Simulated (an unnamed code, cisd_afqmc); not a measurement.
System: CH₂O, charge 0, singlet. CH2O (SMILES C=O).
B3LYP-D3(BJ)/def2-TZVP minimum from the unnamed code:
```xyz
4

O     -0.0009    -0.0102     0.6728
C      0.0007     0.0079    -0.5259
H     -0.0027     0.9554    -1.0993
H      0.0057    -0.9218    -1.1276
```
Charge 0, spin multiplicity 1.

Atomisation energy term by term, kcal/mol (programs: unnamed code, cisd_afqmc). UHF or UKS for unpaired electrons; spin-orbit terms are left out. Cores are frozen in correlated methods. Rows without X2C or -DK are non-relativistic. AFQMC/CISD: phaseless, guided by CISD from CCSD amplitudes; bars are statistical, one sigma. Outlying blocks are dropped, and bars are widened where a walk drifts. Over all cases where full CI ran beside it in this data, AFQMC minus full CI had a median of +0.1 mEh and passed +0.4 mEh in a tenth of the cases. CBS(X,Y): correlation extrapolated as X^-3, Hartree-Fock from the larger set (Q,5: extrapolated as (X+1)exp(-9√X)). A bracket is a step between two methods taken in the basis named. '+ core + X2C': CCSD(T) terms for core correlation (cc-pwCVTZ) and scalar relativity (cc-pVTZ-DK). For partners of very few electrons the exact lower level stands in for a higher one.

```tsv
term	basis	kcal/mol
Hartree-Fock	CBS(cc-pVQZ,cc-pV5Z)	257.86
CCSD correlation	CBS(cc-pVQZ,cc-pV5Z)	107.37
(T)	CBS(cc-pVQZ,cc-pV5Z)	7.97
CCSDT(Q) - CCSD(T)	cc-pVQZ	0.15
CCSDTQ - CCSDT(Q)	cc-pVDZ	-0.09
core correlation	cc-pwCVTZ	1.32
scalar relativity	X2C, cc-pVTZ-DK	-0.34
minus zero-point energy	B3LYP-D3(BJ)/def2-TZVP, harmonic	-16.64
sum: D0		357.6
```

The step beyond CCSD(T) by other levels: CCSDTQ in cc-pVDZ 0.52; AFQMC/CISD in cc-pVDZ 0.81 ± 0.27; CCSDT(Q) in cc-pVDZ 0.61; CCSDT(Q) in cc-pVTZ 0.21 kcal/mol.
